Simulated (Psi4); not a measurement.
# H3NO (hydroxylamine) at OMP2/def2-TZVPP (density fitting for correlation)

Aim: the vertical ionisation energy of H3NO (hydroxylamine) at OMP2/def2-TZVPP (density fitting for correlation), from 2 runs. 

Program for the calculation: Psi4 1.11.

1 further run of the same task is left out (it didn't finish).

## (1) The molecule

The species is H3NO (5 atoms), meant as a singlet with charge 0. As SMILES, `NO`. The coordinates come from a PBE0-D4/def2-TZVP relaxation. This is one conformer, not always the lowest.

Bond lengths: N1–O2 1.422 Å, N1–H3 1.016 Å, N1–H4 1.016 Å, O2–H5 0.960 Å. Angles: N1–O2–H5 102.8°, O2–N1–H3 104.5°, O2–N1–H4 104.5°, H3–N1–H4 106.0°.

## (2) The energy at OMP2/def2-TZVPP (density fitting for correlation)

File job.in:

```
memory 2200 mb

molecule {
  N
  O 1 r2
  H 1 r3 2 a3
  H 1 r4 3 a4 2 d4
  H 2 r5 1 a5 3 d5

  r2 = 1.422492
  r3 = 1.016107
  a3 = 104.5268
  r4 = 1.016107
  a4 = 105.98182
  d4 = -110.10349
  r5 = 0.960435
  a5 = 102.8036
  d5 = 124.34587
  symmetry c1
}

set basis def2-TZVPP
set puream true
set e_convergence 1e-09
set d_convergence 1e-08
set scf_type pk
set num_frozen_docc 2

energy('omp2')
```

The run is started by

```
$ psi4 -n 1 job.in job.out
```

job.out:

```text
[...]
  Running in c1 symmetry.
[...]
  Nuclear repulsion =   39.593667661871486
[...]
  Multiplicity = 1
[...]
  Nalpha       = 9
  Nbeta        = 9
[...]
    Number of basis functions: 104
[...]
   @RHF iter   1:  -130.98533534469982   -6.39197e-01   3.55392e-03 DIIS/ADIIS
[...]
   @RHF iter  11:  -131.04905919619119   -3.15481e-12   2.89449e-09 DIIS
[...]
    Orbital Energies [Eh]
    ---------------------
    Doubly Occupied:
       1A    -20.582502     2A    -15.602576     3A     -1.399153
       4A     -1.077770     5A     -0.690304     6A     -0.677218
       7A     -0.621317     8A     -0.481077     9A     -0.425741
[...]
  @RHF Final Energy:  -131.04905919619119
   => Energetics <=
    Nuclear Repulsion Energy =             39.5936676618714856
    One-Electron Energy =                -258.1701381044389905
    Two-Electron Energy =                  87.5274112463763032
    Total Energy =                       -131.0490591961911946
[...]
 Multipole Moments:
 ------------------------------------------------------------------------------------
     Multipole            Electronic (a.u.)      Nuclear  (a.u.)        Total (a.u.)
 ------------------------------------------------------------------------------------
 L = 1.  Multiply by 2.5417464519 to convert [e a0] to [Debye]
 Dipole X            :         -0.0963840            0.1226740            0.0262900
 Dipole Y            :         -0.0663195            0.0853188            0.0189993
 Dipole Z            :          0.7100588           -0.9737493           -0.2636905
 Magnitude           :                                                    0.2656780
[...]
	Warning: cc_lambda option is changed to TRUE
	For this residual convergence, default PCG convergence is:     1.00e-07
[...]
	DF-MP2 Total Energy (a.u.)         :  -131.51338834337355
[...]
	DF-MP2 Total Energy (a.u.)         :  -131.51819233270305
[...]
	DF-OMP2 Total Energy (a.u.)        :  -131.51819233270285
[...]
```

Run time: 11 s. Hardware: 1 thread of Intel Xeon Platinum 8488C (Sapphire Rapids), shared host; peak memory 0.42 GiB.

## (3) The doublet cation, same level

File job.json:

```json
{
  "schema_name": "qcschema_input",
  "schema_version": 1,
  "molecule": {
    "schema_name": "qcschema_molecule",
    "schema_version": 2,
    "symbols": ["N", "O", "H", "H", "H"],
    "geometry": [-0.31203158, -0.68273915, -0.60692334, 0.68872958, 1.25863319, 0.96009425, -0.30743954, -2.24881188, 0.50412224, -2.15740583, -0.20756752, -0.84321469, 2.08816626, 1.88046647, -0.01405956],
    "molecular_charge": 1,
    "molecular_multiplicity": 2,
    "fix_symmetry": "c1",
    "fix_com": true,
    "fix_orientation": true
  },
  "driver": "energy",
  "model": {
    "method": "omp2",
    "basis": "def2-TZVPP"
  },
  "keywords": {
    "reference": "uhf",
    "puream": true,
    "e_convergence": 1e-09,
    "d_convergence": 1e-08,
    "scf_type": "pk",
    "num_frozen_docc": 2,
    "maxiter": 100
  }
}
```

The run is started by

```
$ psi4 --qcschema job.json -n 1 --memory 2200MB
```

stdout:

```text
[...]
  Running in c1 symmetry.
[...]
  Nuclear repulsion =   39.593666455499566
[...]
  Multiplicity = 2
[...]
  Nalpha       = 9
  Nbeta        = 8
[...]
    Number of basis functions: 104
[...]
   @UHF iter   1:  -130.62180798132749   -2.75670e-01   3.41138e-03 DIIS/ADIIS
[...]
   @UHF iter  17:  -130.70327522133638   -3.12639e-12   5.04480e-09 DIIS
[...]
   @S^2 Observed:                7.615907375E-01
[...]
    Orbital Energies [Eh]
    ---------------------
    Alpha Occupied:
       1A    -20.929341     2A    -16.057303     3A     -1.763103
       4A     -1.482092     5A     -1.078876     6A     -1.060862
       7A     -0.999688     8A     -0.876201     9A     -0.819850
    Alpha Virtual:
      10A     -0.103698    11A     -0.077684    12A     -0.037100
      13A      0.002387    14A      0.167400    15A      0.173780
      16A      0.192476    17A      0.273055    18A      0.310677
      19A      0.328819    20A      0.343398    21A      0.365285
      22A      0.407201    23A      0.468228    24A      0.507274
      25A      0.546338    26A      0.603140    27A      0.692832
[...]
  @UHF Final Energy:  -130.70327522133638
   => Energetics <=
    Nuclear Repulsion Energy =             39.5936664554995659
    One-Electron Energy =                -251.6822484626837308
    Two-Electron Energy =                  81.3853067858477743
    Total Energy =                       -130.7032752213363835
  UHF NO Occupations:
  HONO-2 :    7  A 1.9986065
  HONO-1 :    8  A 1.9971612
  HONO-0 :    9  A 1.0000000
  LUNO+0 :   10  A 0.0028388
  LUNO+1 :   11  A 0.0013935
[...]
 Multipole Moments:
 ------------------------------------------------------------------------------------
     Multipole            Electronic (a.u.)      Nuclear  (a.u.)        Total (a.u.)
 ------------------------------------------------------------------------------------
 L = 1.  Multiply by 2.5417464519 to convert [e a0] to [Debye]
 Dipole X            :         -3.0817860            2.9489365           -0.1328495
 Dipole Y            :         -5.1722272            4.7139785           -0.4582486
 Dipole Z            :         -3.5897122            3.0791386           -0.5105736
 Magnitude           :                                                    0.6988034
[...]
	Warning: cc_lambda option is changed to TRUE
	For this residual convergence, default PCG convergence is:     1.00e-07
[...]
	DF-SCS-MP2 Total Energy (a.u.)     :  -131.11606547547095
	DF-SOS-MP2 Total Energy (a.u.)     :  -131.11428309916025
[...]
	DF-SCS-OMP2 Total Energy (a.u.)    :  -131.12506514042636
	DF-SOS-OMP2 Total Energy (a.u.)    :  -131.08885288610273
	DF-SCS(N)-OMP2 Total Energy (a.u.) :  -130.88052227943368
[...]
	DF-OMP2 Total Energy (a.u.)        :  -131.13090109781655
[...]
```

The result, in JSON:

```text
{
 "driver": "energy",
 "model": {
  "method": "omp2",
  "basis": "def2-TZVPP"
 },
 "success": true,
 "return_result": -131.13090109781655,
 "properties": {
  "calcinfo_nbasis": 104,
  "calcinfo_nmo": 104,
  "calcinfo_nalpha": 9,
  "calcinfo_nbeta": 8,
  "calcinfo_natom": 5,
  "nuclear_repulsion_energy": 39.593666455499566,
  "return_energy": -131.13090109781655,
  "scf_one_electron_energy": -251.68224846268373,
  "scf_two_electron_energy": 81.38530678584777,
  "scf_dipole_moment": [-0.13284948354928838, -0.4582486124680365, -0.5105736058820476],
  "scf_total_energy": -130.70327522133638,
  "scf_iterations": 17,
  "mp2_same_spin_correlation_energy": -0.10019510073757071,
  "mp2_opposite_spin_correlation_energy": -0.3161599060183572,
  "mp2_singles_energy": 0.0,
  "mp2_doubles_energy": -0.41635500675592785,
  "mp2_correlation_energy": -0.4163550067559356,
  "mp2_total_energy": -131.11963022809232
 }
}
```

Run time: 44 s. Hardware: 1 thread of Intel Xeon Platinum 8488C (Sapphire Rapids), shared host; peak memory 0.42 GiB.

## (4) Outcome

At OMP2/def2-TZVPP (density fitting for correlation), 2 core orbitals frozen:

| quantity | value |
| --- | --- |
| singlet H3NO: total energy | -131.51819 Eh |
| singlet H3NO: HOMO energy (Hartree–Fock orbitals) | -11.58 eV |
| singlet H3NO: LUMO energy (Hartree–Fock orbitals) | 3.65 eV |
| singlet H3NO: HOMO–LUMO gap (Hartree–Fock orbitals) | 15.24 eV |
| singlet H3NO: correlation energy (2 core orbitals frozen) | -469.1 mEh |
| doublet cation: total energy | -131.13090 Eh |
| doublet cation: HOMO energy (Hartree–Fock orbitals) (highest over α and β) | -22.11 eV |
| doublet cation: LUMO energy (Hartree–Fock orbitals) (lowest over α and β) | -7.50 eV |
| doublet cation: correlation energy (2 core orbitals frozen) | -427.6 mEh |
| doublet cation: ⟨S²⟩ of the reference determinant | 0.762 |
| vertical ionisation energy (to the doublet cation) | 10.539 eV |

What this shows: The vertical ionisation energy comes to 10.54 eV (243 kcal/mol).
